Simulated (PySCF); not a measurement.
## Electronic absorption of C5H13P

Species: C5H13P.
SMILES: `CPC(C)(C)C`

Method used: PySCF 2.14.0, density-fitted response routines, TDDFT wB97X-D/def2-SVPD, vertical, gas phase, core orbitals frozen in the response. Geometry: GFN2-xTB; no solvent, vibrations or thermal averaging. Torsions of this conformer, `[CH3:1][PH:2][C:3]([CH3:4])([CH3:5])[CH3:6]`: C1–P2–C3–C4 76°.

**Question.** What does the calculation give for the low-lying excited states?

**Answer.** 

```
state  E (eV)  E (kJ/mol)  λ (nm)      f  main configurations (H = HOMO, L = LUMO)
   S1    6.45         622   192.3  0.038                    H→L (77%), H→L+2 (16%)
   S2    6.72         648   184.5  0.105                  H→L+1 (65%), H→L+2 (23%)
   S3    7.34         708   168.9  0.147     H→L+2 (36%), H→L+1 (18%), H→L+4 (16%)
   S4    7.92         764   156.6  0.011     H→L+5 (27%), H→L+3 (25%), H→L+4 (22%)
   S5    8.09         781   153.2  0.020   H-1→L (47%), H→L+3 (16%), H-1→L+2 (11%)
   S6    8.19         790   151.4  0.043     H→L+3 (45%), H-1→L (19%), H→L+5 (10%)
   S7    8.50         820   145.9  0.030     H→L+5 (28%), H→L+6 (20%), H-1→L (11%)
   S8    8.62         831   143.9  0.037                             H-1→L+1 (74%)
```

Triplets (Tamm–Dancoff): T1 5.46 eV, H→L+2 (56%), H→L (32%); T2 5.75 eV, H→L+1 (48%), H→L (17%), H→L+6 (9%); T3 7.08 eV, H→L (30%), H→L+6 (16%), H→L+2 (16%).

The lowest singlet lies at 6.45 eV (192 nm, vacuum ultraviolet) and is of moderate strength; its leading configuration is HOMO→LUMO (77%). The strongest level in the table is S3 at 7.34 eV (169 nm, f = 0.147). Löwdin shares by element: HOMO phosphorus 61%, carbon 21% or more, hydrogen 6% or more; LUMO carbon 34% or more, phosphorus 14% (atoms not listed hold the other 52%). Of the 8 states listed, 8 reach f = 0.01 and none stays under 0.0005. Weighted by f, the mean energy of these states is 7.43 eV. The listed states span 2.17 eV, and the widest gap between neighbours is 0.62 eV (S2 to S3). Only the lowest 8 singlets were computed, as vertical energies without vibronic structure.

Cost: the TDDFT wB97X-D/def2-SVPD run behind this (19 atoms in its input) took 42 s (wall time) on one thread of Arm Neoverse V1, with a peak memory of 0.96 GiB. The host was shared with other jobs.
